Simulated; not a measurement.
**[PO2]+ (SMILES O=[P+]=O): levels of theory compared**

Wanted: a comparison of 6 runs (BLYP/STO-3G, r2SCAN/STO-3G, MP2/STO-3G, UMP2/STO-3G, CCSD/STO-3G, UCCSD(T)/STO-3G) of [PO2]+. 

The calculation is run with an electronic-structure code.

20 further runs of the same task are left out: 18 that didn't finish, 2 set aside as unsound or not needed.

## 1. Starting point

[PO2]+: 3 atoms, total charge +1, spin state singlet. As SMILES, `O=[P+]=O`. The P2–O1 distance was set to 2.815 Å, away from the relaxed value. At this shape a bond of the SMILES string is far longer than usual.

Bond lengths: P2–O3 1.408 Å. A long bond or contact: O1–P2 2.815 Å.

## 2. The energy at BLYP/STO-3G (run 1)

molecule.yaml reads:

```yaml
crystal:
  periodic: [false, false, false]
  atoms:
    - {symbol: O, position_ang: [1.584335, 2.051991, 1.096010]}
    - {symbol: P, position_ang: [0.000230, -0.000210, 0.000340]}
    - {symbol: O, position_ang: [-0.792520, -1.025690, -0.548520]}
basis:
  gaussian: {orbitals: STO-3G}
total_charge: 1
hamiltonian: {xc: {name: BLYP}}
accuracy: high
```

On the command line:

```
$ dft run molecule.yaml --threads 1 --pin off --max-ram 2610MiB --events-out events.jsonl --progress --plain --runs-dir runs
```

What it wrote:

```text
Warning: RAYON_NUM_THREADS=1 ignored (pool sized by the plan → 1); use --threads N
Functional definition: BLYP
  name "BLYP"
  parameter beta = 0.0042
  parameter a = 0.04918
  parameter b = 0.132
  parameter c = 0.2533
  parameter d = 0.349
  exchange = b88_x(beta = beta)
  correlation = lyp_c(a = a, b = b, c = c, d = d)
306 factors; integrals over basis functions are off by at most 2.6e-8 eV
mean field evaluation 1: about -13189.2061 eV, gradient 6.0e1 eV
mean field evaluation 2: about -13022.7099 eV, gradient 5.0e1 eV
mean field evaluation 4: about -13125.2683 eV, gradient 5.9e1 eV
mean field evaluation 8: about -13204.6025 eV, gradient 9.2e-1 eV
mean field evaluation 16: about -13204.5957 eV, gradient 3.7e-6 eV
mean field evaluation 32: about -13163.0655 eV, gradient 3.2e1 eV
mean field evaluation 64: about -13204.5957 eV, gradient 1.3e-7 eV
mean field evaluation 96: about -13204.5790 eV, gradient 6.9e-1 eV
mean field -13204.59568519 eV, -485.2599410343 hartree, gradient 5.0e-8 eV, S^2 0.000000; 7 other end points of the search recorded, 0 dependent functions left out
reference -13204.59571302 eV, -485.2599420571 hartree; 15, 15 occupied and 4, 4 virtual orbitals, 306 factors
Total energy: -13204.59571302 eV, -485.2599420571 hartree
```

Run time: 5.4 s. Hardware: 1 thread of Arm Neoverse V1, shared host.

## 3. The energy at r2SCAN/STO-3G (run 2)

input.yaml reads:

```yaml
crystal:
  periodic: [false, false, false]
  atoms:
    - {symbol: O, position_ang: [1.584335, 2.051991, 1.096010]}
    - {symbol: P, position_ang: [0.000230, -0.000210, 0.000340]}
    - {symbol: O, position_ang: [-0.792520, -1.025690, -0.548520]}
basis:
  gaussian: {orbitals: STO-3G}
total_charge: 1
hamiltonian: {xc: r2scan}
accuracy: high
```

On the command line:

```
$ dft run input.yaml --threads 1 --pin off --max-ram 2610MiB --events-out events.jsonl --progress --plain --runs-dir runs
```

What it wrote:

```text
Warning: RAYON_NUM_THREADS=1 ignored (pool sized by the plan → 1); use --threads N
Functional definition: r2SCAN
  name "r2SCAN"
  parameter k0 = 0.174
  parameter k1 = 0.065
  parameter a1 = 4.9479
  exchange = r2scan_x(k0 = k0, k1 = k1, a1 = a1)
  correlation = r2scan_c
306 factors; integrals over basis functions are off by at most 2.6e-8 eV
mean field evaluation 1: about -13190.4587 eV, gradient 5.7e1 eV
mean field evaluation 2: about -13025.6754 eV, gradient 4.6e1 eV
mean field evaluation 4: about -13122.8544 eV, gradient 9.2e1 eV
mean field evaluation 8: about -13204.2445 eV, gradient 1.9e-1 eV
mean field evaluation 16: about -13204.2448 eV, gradient 6.1e-4 eV
mean field evaluation 32: about -13204.2244 eV, gradient 3.4e-1 eV
mean field evaluation 64: about -13204.2291 eV, gradient 1.5e-1 eV
mean field evaluation 96: about -13204.2465 eV, gradient 1.9e-2 eV
mean field -13204.24477115 eV, -485.2470451812 hartree, gradient 7.1e-9 eV, S^2 0.000000; 6 other end points of the search recorded, 0 dependent functions left out
reference -13204.24477135 eV, -485.2470451885 hartree; 15, 15 occupied and 4, 4 virtual orbitals, 306 factors
Total energy: -13204.24477135 eV, -485.2470451885 hartree
```

Wall time 18 s (1 thread of Arm Neoverse V1, shared host); peak memory 0.12 GiB.

Run 3 isn't shown in full; the table further down has it.

## 4. The energy at UMP2/STO-3G (run 4)

Edit input.yaml of step 3 so:

```diff
@@ -8,4 +8,5 @@
   gaussian: {orbitals: STO-3G}
+accuracy: high
+correlation: {method: mp2, frozen_orbitals: {O: 1, P: 5}}
+magnetization: {spin_polarized: true, initial_magnetization: 0}
 total_charge: 1
-hamiltonian: {xc: r2scan}
-accuracy: high
```

On the command line:

```
$ dft run input.yaml --threads 1 --pin off --max-ram 2610MiB --events-out events.jsonl --progress --plain --runs-dir runs
```

What it wrote:

```text
Warning: RAYON_NUM_THREADS=1 ignored (pool sized by the plan → 1); use --threads N
[... 27 lines left out ...]
7 core orbitals not correlated: weight in the atoms' cores, before any rotation towards them, 1.000 or more for the frozen orbitals, at most 0.000 for the correlated occupied ones
[... 2 lines left out ...]
Total energy: -13180.55125961 eV, -484.3763246921 hartree
```

Run time: 4.2 s. Hardware: 1 thread of Arm Neoverse V1, shared host.

Run 5 isn't shown in full; the table further down has it.

## 5. The energy at UCCSD(T)/STO-3G (run 6)

in.yaml reads:

```yaml
crystal:
  periodic: [false, false, false]
  atoms:
    - symbol: O
      position_ang: [1.584335, 2.051991, 1.096010]
    - symbol: P
      position_ang: [0.000230, -0.000210, 0.000340]
    - symbol: O
      position_ang: [-0.792520, -1.025690, -0.548520]
basis:
  gaussian:
    orbitals: STO-3G
total_charge: 1
magnetization:
  spin_polarized: true
  initial_magnetization: 0
correlation:
  method: ccsd_t
  frozen_orbitals: {O: 1, P: 5}
accuracy: high
scf:
  omitted_lower_state_checks: [cluster_reference, increment]
```

On the command line:

```
$ dft run in.yaml --threads 1 --pin off --max-ram 2610MiB --events-out events.jsonl --progress --plain --runs-dir runs
```

What it wrote:

```text
Warning: RAYON_NUM_THREADS=1 ignored (pool sized by the plan → 1); use --threads N
[... 28 lines left out ...]
7 core orbitals not correlated: weight in the atoms' cores, before any rotation towards them, 1.000 or more for the frozen orbitals, at most 0.000 for the correlated occupied ones
[... 77 lines left out ...]
WARN: these amplitudes may be one of several solutions (largest doubles amplitude 1.00, level shift 0.00 eV)
Total energy: -13182.86654130 eV, -484.4614097247 hartree
Checks for a lower state left out: cluster_reference, increment
```

Run time: 4.2 s. Hardware: 1 thread of Arm Neoverse V1, shared host.

## 6. Overview of the runs

```
run            level  frozen core orbitals  energy (Eh)  wall time
  1      BLYP/STO-3G                     –  -485.259942      5.4 s
  2    r2SCAN/STO-3G                     –  -485.247045       18 s
  3       MP2/STO-3G                     7  -484.341303     0.72 s
  4      UMP2/STO-3G                     7  -484.376325      4.2 s
  5      CCSD/STO-3G                     7  -484.358512     0.86 s
  6  UCCSD(T)/STO-3G                     7  -484.461410      4.2 s
```

## 7. Results

| quantity | value |
| --- | --- |
| run 6: total energy | -484.46141 Eh |
| run 6: correlation energy (7 core orbitals frozen) | -200.8 mEh |
| run 6: (T) correction | -6.84 mEh |
| run 6: ⟨S²⟩ of the reference determinant | 1.451 |
| run 6: T1 diagnostic | 0.068 |

In words: Totals of different functionals can't be ranked against each other. In runs 3, 5 the log says that unrestricted orbitals would lower the reference, so the values rest on an unstable closed-shell determinant (other closed-shell runs at this shape may share the fault). In runs 1, 2, 3, 4, 5, 6 the basis is minimal, so the values are rough. Spin contamination of the reference: run 4 ⟨S²⟩ = 1.45, run 6 ⟨S²⟩ = 1.45. Where it is this large, the reference is a mixture of spin states, and values that rest on it are in doubt. All runs together took 33 s, the longest 18 s.
